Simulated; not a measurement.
Input:
A basis named .json is the Basis Set Exchange file of that set.

Input:
```yaml
crystal:
  periodic: [false, false, false]
  atoms:
    - {symbol: Na, position_ang: [-0.00000000, -0.00000000, -1.52722632]}
    - {symbol: Na, position_ang: [0.00000000, 0.00000000, 1.52722632]}
basis:
  gaussian:
    orbitals: def2-QZVPPD.json
magnetization: {spin_polarized: true, initial_magnetization: 2}
correlation: {method: ccsd_t, electrons: outside_noble_gas}
```

### Question
What final total energy does it print?

### Answer
-323.70447 Eh (CCSD(T)/def2-QZVPPD). The basis has 116 functions.

This state (charge 0, triplet) is run at the relaxed geometry of the species with charge 0 and multiplicity 1, and is a spin state other than that species' own.
